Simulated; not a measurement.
in.yaml

```yaml
crystal:
  periodic: [false, false, false]
  atoms:
    - {symbol: As, position_ang: [0.000000, 0.000000, 0.000000]}
    - {symbol: As, position_ang: [0.000000, 0.000000, 2.275600]}
basis:
  gaussian: {orbitals: cc-pVTZ}
total_charge: 1
magnetization: {spin_polarized: false, initial_magnetization: 1}
correlation: {method: ccsdt_q, electrons: outside_noble_gas}
```

```sh
$ dft run in.yaml --threads 1 --pin off --events-out ev --progress --plain --max-ram 2393MiB
```

Output:

```
933 factors; integrals over basis functions are off by at most 1.3e-7 eV
mean field evaluation 1: about -121584.6664 eV, gradient 8.7e0 eV
mean field evaluation 2: about -121584.8309 eV, gradient 8.7e0 eV
mean field evaluation 4: about -121585.0789 eV, gradient 9.2e-1 eV
mean field evaluation 8: about -121585.0849 eV, gradient 2.0e-3 eV
mean field evaluation 16: about -121585.0688 eV, gradient 1.6e0 eV
mean field evaluation 32: about -121585.0390 eV, gradient 6.1e-1 eV
mean field evaluation 64: about -121585.0831 eV, gradient 5.3e-1 eV
mean field evaluation 96: about -121582.5969 eV, gradient 5.8e-1 eV
mean field evaluation 128: about -121585.0540 eV, gradient 3.2e0 eV
mean field evaluation 160: about -121582.5862 eV, gradient 8.4e-1 eV
mean field -121585.08490474 eV, -4468.1694569186 hartree, gradient 1.4e-6 eV, S^2 0.750000; 9 other end points of the search recorded, 0 dependent functions left out
...
determinant -121585.08490474 eV, -4468.1694569186 hartree, with singles and doubles -121591.61975852 eV, -4468.4096083657 hartree
determinant -121583.75950363 eV, -4468.1207493263 hartree, with singles and doubles -121590.95559361 eV, -4468.3852007552 hartree
determinant -121582.59878907 eV, -4468.0780938528 hartree, with singles and doubles -121588.67434587 eV, -4468.3013664474 hartree
determinant -121581.72452863 eV, -4468.0459653743 hartree, with singles and doubles -121588.80403871 eV, -4468.3061325711 hartree
determinant -121585.00657625 eV, -4468.1665783999 hartree, with singles and doubles -121591.61340849 eV, -4468.4093750062 hartree
determinant -121585.00657625 eV, -4468.1665783999 hartree, with singles and doubles -121591.56263312 eV, -4468.4075090457 hartree
determinant -121585.08490474 eV, -4468.1694569186 hartree, with singles and doubles -121591.56871835 eV, -4468.4077326741 hartree
unrestricted determinant -121585.63010252 eV, -4468.1894925674 hartree, S^2 1.4242
28 core orbitals not correlated: weight in the atoms' cores, before any rotation towards them, 1.000 or more for the frozen orbitals, at most 0.000 for the correlated occupied ones
reference -121585.08490474 eV, -4468.1694569186 hartree; 5, 4 occupied and 53, 54 virtual orbitals, 933 factors
second order -5.89551052 eV of doubles, -0.04040026 eV of singles
...
cycle   8  -6.95580088 eV  change    5.5e-4 eV  update   4.8e-4
cycle   9  -6.95623965 eV  change   -4.4e-4 eV  update   1.9e-4
cycle  10  -6.95598216 eV  change    2.6e-4 eV  update   8.2e-5
cycle  11  -6.95602814 eV  change   -4.6e-5 eV  update   3.9e-5
cycle  12  -6.95607543 eV  change   -4.7e-5 eV  update   1.7e-5
cycle  13  -6.95610088 eV  change   -2.5e-5 eV  update   9.4e-6
cycle  14  -6.95610877 eV  change   -7.9e-6 eV  update   4.7e-6
cycle  15  -6.95610720 eV  change    1.6e-6 eV  update   2.4e-6
cycle  16  -6.95610259 eV  change    4.6e-6 eV  update   1.2e-6
cycle  17  -6.95610286 eV  change   -2.8e-7 eV  update   5.7e-7
perturbative correction -0.05578507 eV, -0.0020500634 hartree
Total energy: -121592.09679267 eV, -4468.4271390472 hartree
```

Ran on 1 thread of Arm Neoverse V2, shared host: 1.7 min wall, 0.82 GiB peak host memory.
